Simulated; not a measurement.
Species: CH2O, SMILES `C=O` (charge 0, multiplicity 1).

Give a relaxed geometry from the program with r2SCAN-D4/def2-TZVP.

Formaldehyde is rigid and has a single conformer; the relaxation ends at this planar geometry.
Z-matrix (Å, degrees):
```
C
O 1 1.1994
H 1 1.1113 2 122.07
H 1 1.1113 3 115.86 2 180.00
```
